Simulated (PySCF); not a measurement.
tert-pentyl-alcohol, C5H12O.
SMILES with atom numbers: `[CH3:1][CH2:2][C:3]([CH3:4])([CH3:5])[OH:6]` (hydrogens: H7, H8, H9 on C1; H10, H11 on C2; H12, H13, H14 on C4; H15, H16, H17 on C5; H18 on O6)

Method used: core-valence-separated Tamm–Dancoff BHandHLYP/aug-pcX-1 (pcseg-1 on H) in PySCF, non-relativistic, gas phase, PBE0-D3(BJ)/def2-SVP geometry.

Computed carbon K-edge spectrum, Gaussian lines of 0.4 eV full width, highest printed point 100; it ends one width below the last computed root. BHandHLYP without relativity tends to put these K edges a few eV too low, so spacings mean more than positions.

```tsv
photon energy (eV)	absorption
284.7	0
284.8	1
284.9	3
285.0	9
285.1	18
285.2	27
285.3	31
285.4	26
285.5	19
285.6	18
285.7	31
285.8	57
285.9	85
286.0	100
286.1	94
286.2	71
286.3	44
286.4	24
286.5	14
286.6	10
286.7	9
```

Assign the maxima to core holes.

2 maxima:
- 285.3 eV: C2 (chain CH2 carbon), 285.35 eV, f = 0.018, 38 % of the height at the exact maximum; C4 (methyl carbon), 285.34 eV, f = 0.011, 22 % of the height at the exact maximum; C5 (methyl carbon), 285.18 eV, f = 0.013, 22 % of the height at the exact maximum; C1 (methyl carbon), 285.25 eV, f = 0.008, 17 % of the height at the exact maximum
- 286.0 eV: C4/C5 (methyl carbon), 286.14 eV, f = 0.054, sum of 2, 28 % of the height at the exact maximum; C2 (chain CH2 carbon), 285.93 eV, f = 0.033, 19 % of the height at the exact maximum; C5 (methyl carbon), 285.91 eV, f = 0.031, 17 % of the height at the exact maximum; C4 (methyl carbon), 286.00 eV, f = 0.025, 16 % of the height at the exact maximum

Further lines of some strength in the range: C1, 285.90 eV, f = 0.013; C1, 286.12 eV, f = 0.022; C1, 286.34 eV, f = 0.006; C4, 286.53 eV, f = 0.005.

Roots within 0.03 eV on the same or equivalent atoms count as one line; shares under 12 % aren't listed.

Vibrational structure and lifetime widths aren't in the curve. The ionisation threshold wasn't computed; near and above it a finite basis only mimics Rydberg series and continuum.

The values belong to the conformer `[CH3:1][CH2:2][C:3]([CH3:4])([CH3:5])[OH:6]`: C1–C2–C3–C4 59°, H–O6–C3–C2 -63°.

The PySCF run behind this (18 atoms in its input) took 22 s of wall time on one thread (processor not recorded).
